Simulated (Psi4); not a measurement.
# B3LYP/6-31G (sweep point 3) run of CH2F2 (difluoromethane)

What is the vertical ionisation energy of CH2F2 (difluoromethane) at B3LYP/6-31G (sweep point 3)? 

Program for the calculation: Psi4 1.11.

## Step 1: The system as given

CH2F2: 5 atoms, total charge 0, spin state singlet. As SMILES, `FCF`. Geometry: relaxed at PBE0-D4/def2-TZVP.

Bond lengths: F1–C2 1.351 Å, C2–F3 1.351 Å, C2–H4 1.093 Å, C2–H5 1.094 Å. Angles: F1–C2–F3 108.6°, F1–C2–H4 108.8°, F1–C2–H5 108.8°, F3–C2–H4 108.8°, F3–C2–H5 108.8°, H4–C2–H5 113.0°.

## Step 2: The energy at B3LYP/6-31G (sweep point 3)

ch2f2.in reads:

```
memory 1600 mb

molecule {
  0 1
  F     -2.02824305     0.36131564     1.31959575
  C      0.01908623    -0.03193637    -0.15552446
  F      2.06074634    -0.33863892     1.34775267
  H     -0.26966392    -1.76292550    -1.24627438
  H      0.31237173     1.63310132    -1.34378425
  units bohr
  symmetry c1
}

set {
  basis                6-31G
  puream               true
  scf_type             pk
  dft_radial_points    99
  dft_spherical_points 590
}

e, wfn = energy("b3lyp", return_wfn=True)
```

On the command line:

```console
$ psi4 -n 1 ch2f2.in ch2f2.out
```

ch2f2.out:

```text
[...]
  Running in c1 symmetry.
[...]
  Nuclear repulsion =   77.468210557766199
[...]
  Multiplicity = 1
[...]
  Nalpha       = 13
  Nbeta        = 13
[...]
    Number of basis functions: 31
[...]
   @RKS iter   1:  -238.87500567732457   -2.34103e-01   1.10903e-02 ADIIS/DIIS
[...]
   @RKS iter   7:  -238.91631428187020   -1.37629e-09   6.12547e-08 DIIS
[...]
    Orbital Energies [Eh]
    ---------------------
    Doubly Occupied:
       1A    -24.700812     2A    -24.700780     3A    -10.347271
       4A     -1.266003     5A     -1.202173     6A     -0.710539
       7A     -0.559986     8A     -0.547906     9A     -0.535412
      10A     -0.414011    11A     -0.405967    12A     -0.395905
      13A     -0.344202
[...]
  @RKS Final Energy:  -238.91631428187020
   => Energetics <=
    Nuclear Repulsion Energy =             77.4682105577661986
    One-Electron Energy =                -484.7674744207827757
    Two-Electron Energy =                 190.3230227688394507
    DFT Exchange-Correlation Energy =     -21.9400731876930912
    Empirical Dispersion Energy =           0.0000000000000000
    VV10 Nonlocal Energy =                  0.0000000000000000
    Total Energy =                       -238.9163142818701999
[...]
 Multipole Moments:
 ------------------------------------------------------------------------------------
     Multipole            Electronic (a.u.)      Nuclear  (a.u.)        Total (a.u.)
 ------------------------------------------------------------------------------------
 L = 1.  Multiply by 2.5417464519 to convert [e a0] to [Debye]
 Dipole X            :         -0.0035086            0.0050676            0.0015590
 Dipole Y            :          0.0516433           -0.0757344           -0.0240910
 Dipole Z            :          1.7830101           -2.6109082           -0.8278981
 Magnitude           :                                                    0.8282500
[...]
```

Run time: 3.9 s. Hardware: 1 thread of Intel Xeon 6975P-C (Granite Rapids), shared host; peak memory 0.46 GiB.

## Step 3: The doublet cation, same level

input.inp reads:

```
memory 1600 MB

molecule m {
  1 2
  F     -2.02824305     0.36131564     1.31959575
  C      0.01908623    -0.03193637    -0.15552446
  F      2.06074634    -0.33863892     1.34775267
  H     -0.26966392    -1.76292550    -1.24627438
  H      0.31237173     1.63310132    -1.34378425
  units bohr
  symmetry c1
}

set basis 6-31G
set reference uks
set puream true
set scf_type pk
set dft_radial_points 99
set dft_spherical_points 590
set maxiter 150

result = energy('b3lyp')
```

On the command line:

```console
$ psi4 -i input.inp -o input.out -n 1
```

input.out:

```text
[...]
  Running in c1 symmetry.
[...]
  Nuclear repulsion =   77.468210557766199
[...]
  Multiplicity = 2
[...]
  Nalpha       = 13
  Nbeta        = 12
[...]
    Number of basis functions: 31
[...]
   @UKS iter   1:  -238.43294439667284    2.07958e-01   4.62846e-03 ADIIS/DIIS
[...]
   @UKS iter   9:  -238.44475423081926   -2.19981e-09   1.58689e-07 DIIS
[...]
   @S^2 Observed:                7.525414339E-01
[...]
    Orbital Energies [Eh]
    ---------------------
    Alpha Occupied:
       1A    -25.097271     2A    -25.097239     3A    -10.707488
       4A     -1.641423     5A     -1.578858     6A     -1.069730
       7A     -0.930948     8A     -0.901587     9A     -0.890911
      10A     -0.801450    11A     -0.763297    12A     -0.754668
      13A     -0.723657
    Alpha Virtual:
      14A     -0.215746    15A     -0.198753    16A     -0.166559
      17A     -0.149305    18A      0.179831    19A      0.184677
      20A      0.281343    21A      0.447051    22A      0.516151
      23A      0.579778    24A      0.824611    25A      0.852691
[...]
  @UKS Final Energy:  -238.44475423081926
   => Energetics <=
    Nuclear Repulsion Energy =             77.4682105577661986
    One-Electron Energy =                -475.4384708679984897
    Two-Electron Energy =                 181.0752829309614356
    DFT Exchange-Correlation Energy =     -21.5497768515484047
    Empirical Dispersion Energy =           0.0000000000000000
    VV10 Nonlocal Energy =                  0.0000000000000000
    Total Energy =                       -238.4447542308192567
[...]
 Multipole Moments:
 ------------------------------------------------------------------------------------
     Multipole            Electronic (a.u.)      Nuclear  (a.u.)        Total (a.u.)
 ------------------------------------------------------------------------------------
 L = 1.  Multiply by 2.5417464519 to convert [e a0] to [Debye]
 Dipole X            :         -0.0020988            0.0050676            0.0029688
 Dipole Y            :          0.0315785           -0.0757344           -0.0441558
 Dipole Z            :          1.0871184           -2.6109082           -1.5237898
 Magnitude           :                                                    1.5244323
[...]
```

Wall time 5.7 s (1 thread of Intel Xeon 6975P-C (Granite Rapids), shared host); peak memory 0.46 GiB.

## Step 4: What came out

Level: B3LYP/6-31G (sweep point 3).

```
                                          quantity          value
                       singlet CH2F2: total energy  -238.91631 Eh
                      singlet CH2F2: dipole moment         2.11 D
                        singlet CH2F2: HOMO energy       -9.37 eV
                        singlet CH2F2: LUMO energy        2.67 eV
                      singlet CH2F2: HOMO–LUMO gap       12.03 eV
                      doublet cation: total energy  -238.44475 Eh
doublet cation: HOMO energy (highest over α and β)      -19.69 eV
 doublet cation: LUMO energy (lowest over α and β)      -16.32 eV
                              doublet cation: ⟨S²⟩          0.753
vertical ionisation energy (to the doublet cation)      12.832 eV
```

The vertical ionisation energy comes to 12.83 eV (1238 kJ/mol). −ε(HOMO) before ionisation, 9.37 eV, is 3.47 eV below this ionisation energy.
